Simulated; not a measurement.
Input file for the program: R-B97M-V/def2-TZVPPD on SiH4 (SMILES [SiH4]). Files ending in .json are basis or fitting sets from the Basis Set Exchange.

Input:
```yaml
crystal:
  periodic: [false, false, false]
  atoms:
    - {symbol: Si, position_ang: [-0.01190062, 0.03083122, 3.63675079]}
    - {symbol: H, position_ang: [1.22329435, 0.71851686, 3.19909309]}
    - {symbol: H, position_ang: [-0.04529144, -0.02329675, 5.11609402]}
    - {symbol: H, position_ang: [-0.03172463, -1.34628558, 3.09514002]}
    - {symbol: H, position_ang: [-1.19417226, 0.77375948, 3.14635750]}
basis:
  gaussian:
    orbitals: def2-TZVPPD.json
hamiltonian:
  xc: {name: B97M-V}
scf: {lower_state_search: off}
```

Question: Give the final energy of this run.

Answer: -291.8112 hartree.
